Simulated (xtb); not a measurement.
C2H6O, charge -1, doublet, at the geometry of the source list (a state made from the parent by changing its charge; the spin is typed, not shown lowest). Base run: GFN0-xTB run with xtb 6.7.1.

Geometry (Å):
```xyz
9

C     -0.8693     0.2268     0.2046
C      0.3909    -0.3548    -0.4272
O      1.5555     0.3585    -0.0785
H     -1.7419    -0.3246    -0.1335
H     -0.9801     1.2707    -0.0767
H     -0.8165     0.1621     1.2906
H      0.4936    -1.4138    -0.1456
H      0.3339    -0.2917    -1.5161
H      1.6338     0.3667     0.8823
```
Charge -1, spin multiplicity 2.
All else is at xtb's defaults.
Base energy -12.07735 Eh.

Each row names what was changed in the base input (with any setting that the change needs).

| change | ΔE vs base (mEh) |
|---|---|
| base | 0.000 |
| etemp = 10000 | -50.206 |
| etemp = 10 | 0.000 |
| etemp = 3000 | -6.468 |
| acc = 30 | 0.000 |
